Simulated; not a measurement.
Job for the program: U-wB97X-V/cc-pVTZ on C2, a point of a bond scan (R = 1.871 Å).

Input:
```yaml
crystal:
  periodic: [false, false, false]
  atoms:
    - {symbol: C, position_ang: [-0.00000000, -0.00000000, -0.62354277]}
    - {symbol: C, position_ang: [0.00000000, 0.00000000, 1.24708554]}
basis:
  gaussian:
    orbitals: cc-pVTZ
hamiltonian:
  xc: {name: wB97X-V}
magnetization: {spin_polarized: true, initial_magnetization: 0}
```

### Question
Predict the final total energy.

### Answer
-75.7847 hartree. Its determinant has ⟨S²⟩ = 1.01, a mixture of spin states.

### Question
How many basis functions does it have, and what does it roughly cost on one machine?

### Answer
60 functions; around 7 core-seconds (rough).
